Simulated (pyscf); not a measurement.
F–SiH: (SMILES F[SiH]) [singlet] + F–SiH₃ (SMILES F[SiH3]) -> F–SiH₂–F (SMILES F[SiH2]F) + SiH₂ (SMILES [SiH2]) [singlet] (four-centre exchange; singlet surface; F–Si, H–Si broken, F–Si, H–Si formed). Optimised with ωB97X-D3(BJ)/def2-SVP in PySCF. MP2 and CC: frozen core, UHF for open shells. ΔMP2 is the change of the MP2 total energy from the triple- to the quadruple-zeta basis. Energies in eV from the separated reactants.

```json
[
 {"level": "r²SCAN/def2-TZVP", "barrier": "0.00", "reaction energy": "+0.11"},
 {"level": "B3LYP-D3(BJ)/def2-TZVP", "barrier": "0.32", "reaction energy": "+0.15"},
 {"level": "M06-2X/def2-TZVP", "barrier": "0.18", "reaction energy": "+0.08"},
 {"level": "HF/def2-TZVP", "barrier": "1.05", "reaction energy": "+0.03"},
 {"level": "CCSD/def2-TZVPP", "barrier": "0.46", "reaction energy": "+0.06"},
 {"level": "CCSD(T)/def2-TZVPP", "barrier": "0.35", "reaction energy": "+0.07"},
 {"level": "CCSD(T)/def2-TZVPP + ΔMP2(QZVPP)", "barrier": "0.32", "reaction energy": "+0.09"}
]
```

Of the functionals in the table, B3LYP-D3(BJ) is closest to CCSD(T)/def2-TZVPP + ΔMP2(QZVPP) in the barrier (0.01 eV apart) and r²SCAN least close (0.32 eV); that level has limits of its own. On the reactant side the descent ends in an adduct with a Si–Si, H–Si contact, 0.50 eV under the separated species and 0.61 eV under the saddle at ωB97X-D3(BJ)/def2-TZVP. On the product side the descent ends in an adduct with a F–Si contact, 0.41 eV under the separated species and 0.39 eV under the saddle at ωB97X-D3(BJ)/def2-TZVP. At r²SCAN the saddle lies under the separated products, which points to a path from their complex (located at ωB97X-D3(BJ) alone), and parting the products costs more than the saddle. What is counted as formed (H–Si) is already present as a longer contact in the reactant adduct; forming that adduct is a step of its own. What is counted as broken (F–Si) persists as a longer contact in the product adduct; parting that adduct is a step of its own. At ωB97X-D3(BJ)/def2-TZVP the barrier from the zero used here is 0.11 eV. This is the saddle that the search found; another between the same sides may lie lower. The CCSD(T) − MP2 part came from the unnamed code, without density fitting, on the same reference.
